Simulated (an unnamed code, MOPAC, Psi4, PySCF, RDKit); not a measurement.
Complex: HCl (SMILES Cl) (first 2 atoms) with H2S (SMILES S); geometry from B3LYP-D3(BJ)/def2-TZVP.
(charge 0, multiplicity 1):
```xyz
5

Cl    -0.2347     0.3158    -0.7019
H     -0.5117     0.4862     0.5567
S     -0.9040     0.6145     2.9085
H      0.3900     0.3799     3.1828
H     -1.2186    -0.6900     2.9716
```

Monomers are frozen at their geometry in the pair; levels with a basis set take the counterpoise correction. RDKit's UFF carries no charges.

Correlated levels freeze the cores. Rows in 6-31G* carry no dispersion term and start afresh at each structure (6-31G* with six Cartesian d functions). The state that PM3 reach isn't checked.

The values were computed with the unnamed code with Gaussian orbitals; MOPAC for PM3 (differences of heats of formation); Psi4 for SAPT; PySCF for 6-31G* rows, the dispersion terms; RDKit for the force fields.

| level | interaction energy (kcal/mol) |
|---|---|
| UFF | 5.74 |
| PM3 | -4.18 |
| BLYP-D4/def2-TZVPPD | -4.20 |
| B3LYP/6-31G* | -3.11 |
| B3LYP-D3(BJ)/def2-TZVPPD | -4.28 |
| MP2/aug-cc-pV(T+d)Z | -3.67 |
| CCSD(T)/aug-cc-pV(D+d)Z | -2.50 |
| CCSD(T)/aug-cc-pV(T+d)Z | -3.11 |
| SAPT0/jun-cc-pV(D+d)Z | ___ |

Task: Some entries are withheld; supply them.

Result: 
- SAPT0/jun-cc-pV(D+d)Z, interaction energy (kcal/mol): -2.62
